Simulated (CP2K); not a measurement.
# C2F2 (SMILES FC#CF) at r2SCAN/cc-pVTZ, part 2 of 2

CP2K 2026.2. Earlier steps stand in the parts before.

## (3) The triplet, same level

run.inp

```
&FORCE_EVAL
  METHOD QUICKSTEP
  &DFT
    BASIS_SET_FILE_NAME ./cc_pvtz.basis
    POTENTIAL_FILE_NAME POTENTIAL
    MULTIPLICITY 3
    UKS T
    &QS
      METHOD GAPW
      EPS_DEFAULT 1.0E-10
    &END QS
    &MGRID
      CUTOFF 280
      REL_CUTOFF 50
      NGRIDS 4
    &END MGRID
    &POISSON
      PERIODIC NONE
      POISSON_SOLVER MULTIPOLE
    &END POISSON
    &SCF
      SCF_GUESS ATOMIC
      EPS_SCF 1.0E-06
      MAX_SCF 40
      &OT
        MINIMIZER CG
        PRECONDITIONER FULL_ALL
      &END OT
      &OUTER_SCF
        EPS_SCF 1.0E-06
        MAX_SCF 10
      &END OUTER_SCF
    &END SCF
    &XC
      &XC_FUNCTIONAL
        &MGGA_X_R2SCAN
        &END MGGA_X_R2SCAN
        &MGGA_C_R2SCAN
        &END MGGA_C_R2SCAN
      &END XC_FUNCTIONAL
    &END XC
    &PRINT
      &MOMENTS
        PERIODIC F
        REFERENCE COM
        MAX_MOMENT 1
      &END MOMENTS
      &MO_CUBES
        NLUMO 1
        NHOMO -1
        WRITE_CUBE F
      &END MO_CUBES
      &LOWDIN ON
      &END LOWDIN
      &HIRSHFELD OFF
      &END HIRSHFELD
    &END PRINT
  &END DFT
  &SUBSYS
    &CELL
      ABC 7.3 7.3 10.7
      PERIODIC NONE
    &END CELL
    &COORD
      F     -0.136400     0.128000     1.852800
      C     -0.033700     0.030200     0.583200
      C      0.061400    -0.060400    -0.593400
      F      0.164100    -0.158200    -1.863000
    &END COORD
    &TOPOLOGY
      &CENTER_COORDINATES
      &END CENTER_COORDINATES
    &END TOPOLOGY
    &KIND F
      BASIS_SET cc-pVTZ
      POTENTIAL ALL
      LEBEDEV_GRID 194
      RADIAL_GRID 100
    &END KIND
    &KIND C
      BASIS_SET cc-pVTZ
      POTENTIAL ALL
      LEBEDEV_GRID 194
      RADIAL_GRID 100
    &END KIND
  &END SUBSYS
&END FORCE_EVAL
&GLOBAL
  PROJECT run
  RUN_TYPE ENERGY
  PRINT_LEVEL MEDIUM
&END GLOBAL
```

Started as:

```console
OMP_NUM_THREADS=1 cp2k.psmp -i run.inp > run.out 2>&1
```

The log of the run:

```text
CP2K| version string:                                       CP2K version 2026.2
 CP2K| Input file name                                                   run.inp

 GLOBAL| Basis set file name                                     ./cc_pvtz.basis
 GLOBAL| Potential file name                                           POTENTIAL
 GLOBAL| Coordinate file name                                      __STD_INPUT__
 GLOBAL| Method name                                                        CP2K
 GLOBAL| Project name                                                        run
 GLOBAL| Run type                                                         ENERGY
 GLOBAL| FFT library                                                       FFTW3
 GLOBAL| Diagonalization library                                       ScaLAPACK
 GLOBAL| Global print level                                               MEDIUM
 GLOBAL| Total number of message passing processes                             1
 GLOBAL| Number of threads for this process                                    1
 GLOBAL| CPU model name                                                  UNKNOWN

 CELL| Volume [angstrom^3]:                                           570.203000
 CELL| Vector a [angstrom]:       7.300     0.000     0.000   |a| =     7.300000
 CELL| Vector b [angstrom]:       0.000     7.300     0.000   |b| =     7.300000
 CELL| Vector c [angstrom]:       0.000     0.000    10.700   |c| =    10.700000
 CELL| Angle (b,c), alpha [degree]:                                    90.000000
 CELL| Angle (a,c), beta  [degree]:                                    90.000000
 CELL| Angle (a,b), gamma [degree]:                                    90.000000
 CELL| Numerically orthorhombic:                                             YES
 CELL| Periodicity                                                          NONE

 GENERATE|  Preliminary Number of Bonds generated:                             0
 GENERATE|  Achieved consistency in connectivity generation.

 PW_GRID| Information for grid number                                          1
 PW_GRID| Cutoff [a.u.]                                                     27.8
 PW_GRID| spherical cutoff:                                                   NO
 PW_GRID|   Bounds   1              0      49                Points:          50
 PW_GRID|   Bounds   2              0      49                Points:          50
 PW_GRID|   Bounds   3              0      49                Points:          50
 PW_GRID| Volume element (a.u.^3)  0.3078E-01     Volume (a.u.^3)      3847.9206
 PW_GRID| Grid span                                                    HALFSPACE

 DFT| Spin unrestricted (spin-polarized) Kohn-Sham calculation               UKS
 DFT| Multiplicity                                                             3
 DFT| Number of spin states                                                    2
 DFT| Charge                                                                   0
 DFT| Self-interaction correction (SIC)                                       NO
 DFT| Cutoffs: density                                              1.000000E-10
 DFT|          gradient                                             1.000000E-10
 DFT|          tau                                                  1.000000E-10
 DFT|          cutoff_smoothing_range                               0.000000E+00
 DFT| XC density smoothing                                                  NONE
 DFT| XC derivatives                                                          PW

 FUNCTIONAL| MGGA_X_R2SCAN:
 FUNCTIONAL| {scale=1.000, spin-polarized}
 FUNCTIONAL| MGGA_C_R2SCAN:
 FUNCTIONAL| {scale=1.000, spin-polarized}

 QS| Method:                                                                GAPW
 QS| Density plane wave grid type                        NON-SPHERICAL FULLSPACE
 QS| Number of grid levels:                                                    4
 QS| Density cutoff [a.u.]:                                                140.0
 QS| Multi grid cutoff [a.u.]: 1) grid level                               140.0
 QS|                           2) grid level                                46.7
 QS|                           3) grid level                                15.6
 QS|                           4) grid level                                 5.2
 QS| Grid level progression factor:                                          3.0
 QS| Relative density cutoff [a.u.]:                                        25.0
 QS| Interaction thresholds: eps_pgf_orb:                                1.0E-05
 QS|                         eps_filter_matrix:                          0.0E+00
 QS|                         eps_core_charge:                            1.0E-12
 QS|                         eps_rho_gspace:                             1.0E-10
 QS|                         eps_rho_rspace:                             1.0E-10
 QS|                         eps_gvg_rspace:                             1.0E-05
 QS|                         eps_ppl:                                    1.0E-02
 QS|                         eps_ppnl:                                   1.0E-07
 QS| GAPW|      One center basis from orbital basis primitives
 QS| GAPW|                   eps_fit:                                    1.0E-04
 QS| GAPW|                   eps_iso:                                    1.0E-12
 QS| GAPW|                   eps_svd:                                    1.0E-08
 QS| GAPW|                   eps_cpc:                                    1.0E-10
 QS| GAPW|   atom-r-grid: quadrature:                                     GC_LOG
 QS| GAPW|      atom-s-grid:  max l :                                          6
[... 170 lines left out ...]
  Step     Update method      Time    Convergence         Total energy    Change
[... 7 lines left out ...]
  Decoupling Energy:                                              -0.0000417787
[... 7 lines left out ...]
  Decoupling Energy:                                              -0.0000280010
[... 7 lines left out ...]
  Decoupling Energy:                                              -0.0000179483
[... 7 lines left out ...]
  Decoupling Energy:                                               0.0000068238
[... 7 lines left out ...]
  Decoupling Energy:                                              -0.0000194480
[... 7 lines left out ...]
  Decoupling Energy:                                              -0.0000415527
[... 7 lines left out ...]
  Decoupling Energy:                                              -0.0000295830
[... 7 lines left out ...]
  Decoupling Energy:                                              -0.0000455042
[... 7 lines left out ...]
  Decoupling Energy:                                              -0.0000520357
[... 7 lines left out ...]
  Decoupling Energy:                                              -0.0000449441
[... 7 lines left out ...]
  Decoupling Energy:                                              -0.0000520573
[... 7 lines left out ...]
  Decoupling Energy:                                              -0.0000415053
[... 7 lines left out ...]
  Decoupling Energy:                                              -0.0000254211
[... 7 lines left out ...]
  Decoupling Energy:                                              -0.0000357806
[... 7 lines left out ...]
  Decoupling Energy:                                              -0.0000539442
[... 7 lines left out ...]
  Decoupling Energy:                                              -0.0000683810
[... 7 lines left out ...]
  Decoupling Energy:                                              -0.0000866713
[... 7 lines left out ...]
  Decoupling Energy:                                              -0.0000914938
[... 7 lines left out ...]
  Decoupling Energy:                                              -0.0000921784
[... 19 lines left out ...]
  Core Hamiltonian energy:                                    -23.73554217263678
[... 8 lines left out ...]
  outer SCF iter =    1 RMS gradient =   0.74E-03 energy =       -275.4992011567
[... 16 lines left out ...]
  Decoupling Energy:                                              -0.0000966967
[... 7 lines left out ...]
  Decoupling Energy:                                              -0.0000906419
[... 7 lines left out ...]
  Decoupling Energy:                                              -0.0000951810
[... 7 lines left out ...]
  Decoupling Energy:                                              -0.0000942289
[... 7 lines left out ...]
  Decoupling Energy:                                              -0.0000941565
[... 7 lines left out ...]
  Decoupling Energy:                                              -0.0000941360
[... 7 lines left out ...]
  Decoupling Energy:                                              -0.0000941826
[... 7 lines left out ...]
  Decoupling Energy:                                              -0.0000941564
[... 7 lines left out ...]
  Decoupling Energy:                                              -0.0000941383
[... 7 lines left out ...]
  Decoupling Energy:                                              -0.0000942105
[... 7 lines left out ...]
  Decoupling Energy:                                              -0.0000942173
[... 7 lines left out ...]
  Decoupling Energy:                                              -0.0000941717
[... 7 lines left out ...]
  Decoupling Energy:                                              -0.0000942090
[... 7 lines left out ...]
  Decoupling Energy:                                              -0.0000941720
[... 7 lines left out ...]
  Decoupling Energy:                                              -0.0000941780
[... 7 lines left out ...]
  Decoupling Energy:                                              -0.0000941834
[... 2 lines left out ...]
  *** SCF run converged in    32 steps ***

  Electronic density on regular grids:        -22.2027129409        7.7972870591
  Core density on regular grids:               30.0000000000        0.0000000000
  Hard and soft densities (Lebedev):          -47.9638488103      -40.1665622050
  Total Rho_soft + Rho1_hard - Rho1_soft      -29.9999995461
  Total charge density (r-space):               0.0000004539
  Total Rho_soft + Rho0_soft (g-space):         0.0000002538

  Overlap energy of the core charge distribution:               0.00009284361516
  Self energy of the core charge distribution:               -267.35227260769875
  Core Hamiltonian energy:                                    -23.71148861286267
  Hartree energy:                                              44.28172408990060
  Exchange-correlation energy:                                -12.69447016639392

  GAPW| Exc from hard and soft atomic rho1:                   -18.93430806348600
  GAPW| local Eh = 1 center integrals:                          2.90626626397367

  Total energy:                                              -275.50445625295197

  outer SCF iter =    2 RMS gradient =   0.99E-06 energy =       -275.5044562530
  outer SCF loop converged in   2 iterations or  142 steps

  Integrated spin density:                                          2.0000003349
  Integrated absolute spin density:                                 2.0444335360
  Ideal and single determinant S**2 :                    2.000000       2.006012

 !-----------------------------------------------------------------------------!
                     Mulliken Population Analysis

 #  Atom  Element  Kind  Atomic population (alpha,beta) Net charge  Spin moment
       1     F        1         4.555083     4.415189     0.029728     0.139895
       2     C        2         3.444911     2.584809    -0.029720     0.860101
       3     C        2         3.444922     2.584811    -0.029733     0.860111
       4     F        1         4.555084     4.415191     0.029725     0.139893
 # Total charge and spin       16.000000    14.000000     0.000000     2.000000

 !-----------------------------------------------------------------------------!

 LOWDIN POPULATION ANALYSIS

 #  Atom  Element  Kind  Atomic population (alpha,beta) Net charge  Spin moment
       1     F        1         4.482656     4.275812     0.241532     0.206844
       2     C        2         3.517337     2.724187    -0.241523     0.793150
       3     C        2         3.517348     2.724187    -0.241535     0.793160
       4     F        1         4.482660     4.275814     0.241526     0.206845
 # Total charge and spin       16.000000    14.000000     0.000000     2.000000

 ELECTRIC/MAGNETIC MOMENTS
  Reference Point [Bohr]              6.89750039      6.89750039     10.11003481
  Charges
    Electronic=    -30.00000000    Core=    30.00000000    Total=     0.00000000
  Dipoles are based on the traditional operator.
  Dipole moment [Debye]
    X=  0.2112110E-04 Y=  0.2603715E-06 Z=  0.1112963E-03  Total=      0.0001133

  Eigenvalues of the occupied subspace spin            1
 ---------------------------------------------
     -24.56341708    -24.56340307    -10.16178402    -10.15914856
      -1.26415150     -1.26248031     -0.81841023     -0.62271983
      -0.59237784     -0.51767759     -0.49720431     -0.48068247
      -0.46747574     -0.32117122     -0.28697849     -0.04459115
 Fermi Energy [eV] :   -1.213387

  Eigenvalues of the occupied subspace spin            2
 ---------------------------------------------
     -24.55116888    -24.55115399    -10.14722067    -10.14454534
      -1.24080198     -1.23964308     -0.76223749     -0.59678566
      -0.57432546     -0.48126535     -0.47077132     -0.45631452
      -0.45216234     -0.25901746
 Fermi Energy [eV] :   -7.048224

  Using OT eigensolver for additional unoccupied orbitals spin            1
  Lowest Eigenvalues of the unoccupied subspace spin            1
 -----------------------------------------------------
 WARNING : did not converge in ot_eigensolver
 number of iterations          299  exceeded maximum
 current gradient / target gradient   1.4627669467760729E-005  /    1.0000000000000001E-005
      -0.00561781

  Using OT eigensolver for additional unoccupied orbitals spin            2
  Lowest Eigenvalues of the unoccupied subspace spin            2
 -----------------------------------------------------
 OT| Eigensolver reached convergence in 163 iterations
      -0.21835033

 HOMO - LUMO gap [eV] :    1.060519
 HOMO - LUMO gap [eV] :    1.106609

 ENERGY| Total FORCE_EVAL ( QS ) energy [hartree]           -275.504456252951968

 MEMORY| Estimated peak process memory [MiB]                                 501

 -------------------------------------------------------------------------------
 ----                             MULTIGRID INFO                            ----
 -------------------------------------------------------------------------------
 count for grid        1:          52011          cutoff [a.u.]          140.00
 count for grid        2:           5447          cutoff [a.u.]           46.67
 count for grid        3:           1548          cutoff [a.u.]           15.56
 count for grid        4:             28          cutoff [a.u.]            5.19
 total gridlevel count  :          59034

 -------------------------------------------------------------------------------
 -                                                                             -
 -                                T I M I N G                                  -
 -                                                                             -
 -------------------------------------------------------------------------------
 SUBROUTINE                       CALLS  ASD         SELF TIME        TOTAL TIME
                                MAXIMUM       AVERAGE  MAXIMUM  AVERAGE  MAXIMUM
 CP2K                                 1  1.0    0.009    0.009  252.154  252.154
 qs_energies                          1  2.0    0.000    0.000  251.917  251.917
 scf_env_do_scf                       1  3.0    0.000    0.000  249.753  249.753
 scf_env_do_scf_inner_loop          142  4.0    0.011    0.011  245.602  245.602
 qs_ks_update_qs_env                144  5.0    0.001    0.001  208.305  208.305
 rebuild_ks_matrix                  142  6.0    0.000    0.000  208.292  208.292
 qs_ks_build_kohn_sham_matrix       142  7.0    0.020    0.020  208.292  208.292
 calculate_vxc_atom                 142  8.0   12.541   12.541   92.144   92.144
 qs_vxc_create                      142  8.0    0.002    0.002   82.433   82.433
 xc_functional_eval                2556 10.1    0.016    0.016   75.774   75.774
 libxc_lsd_eval                    2556 11.1   75.726   75.726   75.758   75.758
 xc_rho_set_and_dset_create         142 10.0    0.683    0.683   70.208   70.208
 xc_vxc_pw_create                    72  9.0    0.413    0.413   53.750   53.750
 fft_wrap_pw1pw2                   5654  9.7    0.074    0.074   52.556   52.556
 fft_wrap_pw1pw2_140               3074 11.2    0.496    0.496   50.071   50.071
 -------------------------------------------------------------------------------

 -------------------------------------------------------------------------------
```

It took 4.2 min on 1 thread of Arm Neoverse V1, shared host; peak memory 0.51 GiB.

## (4) Outcome

What follows sums up all 2 parts.

Level: r2SCAN/cc-pVTZ.

```
                                        quantity          value
                           singlet: total energy  -275.72485 Eh
                          singlet: dipole moment         0.00 D
                            singlet: HOMO energy       -6.96 eV
                            singlet: LUMO energy        0.17 eV
                          singlet: HOMO–LUMO gap        7.14 eV
                           triplet: total energy  -275.50446 Eh
                          triplet: dipole moment         0.00 D
     triplet: HOMO energy (highest over α and β)       -1.21 eV
                                   triplet: ⟨S²⟩          2.006
vertical energy of the triplet above the singlet       5.997 eV
```

**Reading.** At this shape the triplet lies 6.00 eV (579 kJ/mol) above the singlet.
